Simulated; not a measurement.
The input, for the program:

```yaml
crystal:
  periodic: [false, false, false]
  atoms:
    - {symbol: P, position_ang: [0.000000, 0.000000, 0.000000]}
    - {symbol: H, position_ang: [0.000000, 0.000000, 1.122000]}
basis:
  gaussian: {orbitals: "6-31G*"}
total_charge: 1
magnetization: {spin_polarized: false, initial_magnetization: 5}
correlation: {active_space: {ras: {orbitals: [0, 5, 11], electrons: 5, max_holes: 4, max_particles: 4}, fixed_orbitals: true}}
```

```sh
$ dft run in.yaml --threads 1 --pin off --events-out ev --progress --plain --max-ram 2393MiB
```

Question: What does the program do with this input?

Answer: Converged. The settings were drawn as a stress test.
```
197 factors; integrals over basis functions are off by at most 5.6e-4 eV
mean field evaluation 1: about -9257.1263 eV, gradient 1.2e1 eV
mean field evaluation 2: about -9257.1507 eV, gradient 1.2e1 eV
mean field evaluation 4: about -9258.4799 eV, gradient 3.4e-1 eV
mean field evaluation 8: about -9258.4815 eV, gradient 1.3e-4 eV
a density is far from that of the atoms, so the factors are made again for it
223 factors; integrals over basis functions are off by at most 1.9e-5 eV
mean field evaluation 16: about -9257.1263 eV, gradient 1.2e1 eV
mean field -9258.48152249 eV, -340.2429203272 hartree, gradient 1.3e-6 eV, S^2 8.750000; 1 other end points of the search recorded, 0 dependent functions left out
reference -9258.48152249 eV, -340.2429203272 hartree; 10, 5 occupied and 11, 16 virtual orbitals, 223 factors
state -9259.00817292 eV, -340.2622743737 hartree
Total energy: -9259.00817292 eV, -340.2622743737 hartree
```

Timing: the run behind this (2 atoms in its input) took 0.54 s (wall time) on one thread of Arm Neoverse V1. The host was shared with other jobs. The program was a development build.
